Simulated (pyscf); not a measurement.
H₃C–Ga(CH₃)–CH₃ + NH₃ → H₃C–Ga(CH₃)–NH₂ + CH₄, a four-centre exchange (singlet surface; C–Ga, H–N broken, Ga–N, C–H formed). PySCF, gas phase, ωB97X-D3(BJ)/def2-SVP geometries. Energies in kJ/mol from the separated reactants.

Small-basis levels: PySCF, no dispersion term, spherical d functions. AM1 to PM7: differences of heats of formation from MOPAC, which are fitted to 298 K values and so differ in kind from electronic energies by zero-point and thermal terms. GFN2-xTB: tblite. Cost: rough CPU time at the saddle relative to B3LYP/6-31G*+LANL2DZ, from one job on a shared machine.

```json
[
 {"level": "HF/3-21G", "barrier": "51.1", "reaction energy": "-133.1", "cost": "0.08"},
 {"level": "SVWN5/6-31G*+LANL2DZ", "barrier": "[?]", "reaction energy": "-93.7", "cost": "1"},
 {"level": "PBE/6-31G*+LANL2DZ", "barrier": "[?]", "reaction energy": "-91.9", "cost": "2"},
 {"level": "B3LYP/6-31G*+LANL2DZ", "barrier": "66.2", "reaction energy": "-96.6", "cost": "1"},
 {"level": "GFN2-xTB", "barrier": "31.0", "reaction energy": "-116.5", "cost": "–"},
 {"level": "AM1", "barrier": "36.5", "reaction energy": "-38.1", "cost": "–"},
 {"level": "PM3", "barrier": "-5.9", "reaction energy": "-81.4", "cost": "–"},
 {"level": "ωB97M-D3(BJ)/def2-TZVP", "barrier": "[?]", "reaction energy": "-69.0", "cost": "–"}
]
```

Q: Complete the blanks.

A: 
- SVWN5/6-31G*+LANL2DZ, barrier: -10.6
- PBE/6-31G*+LANL2DZ, barrier: 36.9
- ωB97M-D3(BJ)/def2-TZVP, barrier: 71.9

Against the last row the barrier runs from -82.5 (SVWN5/6-31G*+LANL2DZ) to -5.7 kJ/mol (B3LYP/6-31G*+LANL2DZ). At SVWN5/6-31G*+LANL2DZ, PM3 this geometry lies under the separated reactants. That alone doesn't mean that the step has no barrier, since an adduct forms first and the climb starts from there. Each entry is a single point on another level's saddle. ωB97M-D3(BJ)/def2-TZVP has limits of its own. On the reactant side the descent ends in an adduct with a Ga–N contact, 85.5 kJ/mol under the separated species and 152.3 kJ/mol under the saddle at ωB97X-D3(BJ)/def2-TZVP. What is counted as formed (Ga–N) is already present as a longer contact in the reactant adduct; forming that adduct is a step of its own. This is the saddle that the search found; another between the same sides may lie lower. In the def2 sets elements up to Kr have no core potential.
